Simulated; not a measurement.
C3H4F2, SMILES CC(F)=CF, a ladder of methods at one geometry

Computed with the DFT code, driven from Python.

Notebook, run cell by cell (the value of a cell's last expression is shown):

```python
from pathlib import Path

import dft as az
import numpy as np
from rdkit import Chem
from rdkit.Chem import AllChem

BASIS = "cc-pVDZ"
```

```python
rd = Chem.AddHs(Chem.MolFromSmiles("CC(F)=CF"))
AllChem.EmbedMolecule(rd, randomSeed=29)
AllChem.UFFOptimizeMolecule(rd)
geometry = az.Crystal.molecule()
for atom, xyz in zip(rd.GetAtoms(), rd.GetConformer().GetPositions()):
    geometry = geometry.atom(atom.GetSymbol(), xyz.round(5).tolist())
```

```python
model = geometry.calculation().basis(gaussian=BASIS)
```

```python
print("functional    E (Ha)        dipole (D)   HOMO (eV)  LUMO (eV)")
for name in ["lda", "r2scan0", "hf", "b3lyp", "lc_wpbe"]:
    rep = model.functional(name).forces().orbitals().run(runs_dir="runs").report
    lines = Path(rep["orbitals_path"]).read_text().splitlines()
    field_of = lambda key: [line.split("=")[1].strip() for line in lines if line.startswith(key)]
    orbitals = [(27.211386 * float(e), s, float(n)) for e, s, n in zip(field_of("Ene="), field_of("Spin="), field_of("Occup="))]
    homo = max(e for e, _, n in orbitals if n > 0.5)
    lumo = min(e for e, _, n in orbitals if n < 0.5)
    dipole = 4.803205 * np.linalg.norm(rep["charge_distribution"]["dipole_moment_e_ang"])
    print(f"{name:10s} {rep['free_energy_ev'] / 27.211386246:14.6f} {dipole:9.3f} {homo:11.3f} {lumo:10.3f}")
```

    functional    E (Ha)        dipole (D)   HOMO (eV)  LUMO (eV)
    lda           -314.014757     0.652      -5.664     -0.506
    r2scan0       -316.191170     0.659      -7.124      0.732
    hf            -314.779918     0.653      -9.959      4.575
    b3lyp         -316.382704     0.610      -6.656      0.411
    lc_wpbe       -316.193902     0.612      -9.621      3.054

Caveats:
- Total energies depend on the basis set; only differences at equal settings carry meaning.
- The geometry is a force-field or estimated start, not a minimum of this method, and the basis set is short of its limit. A lower total doesn't mark the better method: functionals have no common bound, and MP2 and coupled cluster aren't variational.
- b3lyp holds the VWN-RPA fit, as in Gaussian; the form of ORCA and Turbomole is b3lyp5.
- Levels such as HOMO and LUMO are orbital energies: with these approximate functionals they aren't the ionisation energy and electron affinity, and their gap isn't the fundamental gap.
- Wall time of the script: 12 s on 1 thread of Arm Neoverse V2, on a shared host, peak memory 0.3 GiB.
